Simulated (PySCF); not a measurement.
# Computed spin Hamiltonian

C4H9N2 (doublet state).
Numbering: `[CH3:1]/[N:2]=[CH:3]/[C:4]([CH3:5])[NH2:6]` (hydrogens: H7, H8, H9 on C1; H10 on C3; H11, H12, H13 on C5; H14, H15 on N6)

Geometry (GFN2-xTB, Å), atoms numbered from 1 in this order:
```xyz
15
C4H9N2 angstrom
C      2.643    0.202    0.404
N      1.259    0.519    0.487
C      0.392   -0.281   -0.067
C     -0.969    0.005   -0.002
C     -2.017   -0.822   -0.662
N     -1.370    1.071    0.760
H      3.172    1.046   -0.049
H      2.857   -0.709   -0.175
H      3.039    0.079    1.416
H      0.700   -1.185   -0.608
H     -1.566   -1.641   -1.214
H     -2.703   -1.235    0.080
H     -2.607   -0.218   -1.354
H     -2.239    1.527    0.538
H     -0.597    1.650    1.057
```

The hyperfine couplings belong to this conformer and change with its torsions.

The calculation used PySCF 2.14.0, UKS B3LYP, pcH-1 on C H N, non-relativistic, mean-field spin-orbit, GIAO. One conformer (not necessarily the lowest) at the GFN2-xTB geometry, without solvent, vibrations or thermal averaging. Couplings are sensitive to structure, and on GFN2-xTB geometries they can be far from those on DFT ones. No stability test was run, so a lower SCF solution isn't excluded.

```
g1, g2, g3                      : 2.00212, 2.00326, 2.00470
g_iso                           : 2.00336
Form of g                       : rhombic: the two nearest values differ by 44 % of g3 − g1
⟨S²⟩                            : 0.7642 (exact 0.7500)
α and β electrons               : 24, 23
HOMO–LUMO gap, α and β orbitals : 5.32, 4.92 eV
Total energy                    : -267.33241 Eh
Basis functions                 : 240
```

Isotropic coupling and dipolar principal values T1 to T3, in G (MHz turned into gauss with g_iso; 10 G = 1 mT):

```json
{"atom": "C1", "isotope": "13C", "a_iso": "-6.6", "T1": "-0.7", "T2": "-0.1", "T3": "0.8", "Mulliken spin population": "-0.03"}
{"atom": "N2", "isotope": "14N", "a_iso": "6.9", "T1": "-7.9", "T2": "-7.8", "T3": "15.7", "Mulliken spin population": "0.46"}
{"atom": "C3", "isotope": "13C", "a_iso": "-12.7", "T1": "-3.9", "T2": "1.0", "T3": "2.9", "Mulliken spin population": "-0.10"}
{"atom": "C4", "isotope": "13C", "a_iso": "13.3", "T1": "-15.0", "T2": "-14.7", "T3": "29.8", "Mulliken spin population": "0.47"}
{"atom": "C5", "isotope": "13C", "a_iso": "-6.8", "T1": "-0.3", "T2": "-0.2", "T3": "0.5", "Mulliken spin population": "-0.04"}
{"atom": "N6", "isotope": "14N", "a_iso": "4.6", "T1": "-3.0", "T2": "-2.9", "T3": "5.8", "Mulliken spin population": "0.14"}
{"atom": "H7", "isotope": "1H", "a_iso": "19.7", "T1": "-1.2", "T2": "-1.0", "T3": "2.2", "Mulliken spin population": "0.02"}
{"atom": "H8", "isotope": "1H", "a_iso": "0.2", "T1": "-0.9", "T2": "-0.9", "T3": "1.9", "Mulliken spin population": "0.00"}
{"atom": "H9", "isotope": "1H", "a_iso": "22.7", "T1": "-1.2", "T2": "-0.9", "T3": "2.2", "Mulliken spin population": "0.03"}
{"atom": "H10", "isotope": "1H", "a_iso": "0.5", "T1": "-1.6", "T2": "-0.2", "T3": "1.8", "Mulliken spin population": "0.00"}
{"atom": "H11", "isotope": "1H", "a_iso": "0.4", "T1": "-1.2", "T2": "-0.9", "T3": "2.1", "Mulliken spin population": "0.00"}
{"atom": "H12", "isotope": "1H", "a_iso": "20.8", "T1": "-1.0", "T2": "-1.0", "T3": "2.0", "Mulliken spin population": "0.03"}
{"atom": "H13", "isotope": "1H", "a_iso": "18.8", "T1": "-1.0", "T2": "-0.9", "T3": "2.0", "Mulliken spin population": "0.03"}
{"atom": "H14", "isotope": "1H", "a_iso": "2.6", "T1": "-3.6", "T2": "-1.3", "T3": "4.9", "Mulliken spin population": "0.00"}
{"atom": "H15", "isotope": "1H", "a_iso": "-1.9", "T1": "-2.2", "T2": "-1.4", "T3": "3.7", "Mulliken spin population": "-0.01"}
```

The largest Mulliken spin populations are on C4 (+0.47), N2 (+0.46), N6 (+0.14) and C3 (-0.10). The positive populations add up to 1.18 and the negative ones to -0.18, together 2S = 1.

The SMILES `C/N=C/[C](C)N` draws the unpaired electron on C4, whose computed spin population is only +0.47.

Axes: g2 points within 11° of the C4–N6 bond.

Under fast tumbling the dipolar parts average out, and these isotropic splittings remain: 3 × 1H (H7/H8/H9, I = 1/2, 4 lines) with 1.42 mT, 3 × 1H (H11/H12/H13, I = 1/2, 4 lines) with 1.33 mT, 1 × 14N (N2, I = 1, 3 lines) with 0.69 mT, 1 × 14N (N6, I = 1, 3 lines) with 0.46 mT, 1 × 1H (H10, I = 1/2, 2 lines) with 0.05 mT and 2 × 1H (H14/H15, I = 1/2, 3 lines) with 0.03 mT.

Class means assume fast exchange of nuclei equivalent by connectivity; if that motion is slow, each nucleus keeps its own coupling. The three 1H nuclei of mean +39.8 MHz run from 0.6 to 63.6 MHz in the frozen geometry. The three 1H nuclei of mean +37.4 MHz run from 1.2 to 58.4 MHz in the frozen geometry. The 1H value of +0.9 MHz is a mean of couplings from -5.3 to 7.2 MHz in this one geometry, not an average over conformers.

The 13C coupling of C4 (37.3 MHz) shows only in satellite lines or after enrichment, since that isotope makes up about 1.07 % of natural carbon.

The spin density at the nucleus, in bohr⁻³, is negative for C3 (-0.0316), C5 (-0.0169) and C1 (-0.0166), for instance. A restricted open-shell determinant has no negative spin density anywhere; here it arises because α and β orbitals differ (spin polarisation).

Cost: the PySCF run behind this (15 atoms in its input) needed 42 s on one thread of Arm Neoverse V1, with a peak memory of 0.85 GiB. The host was shared with other jobs, which can slow a run.
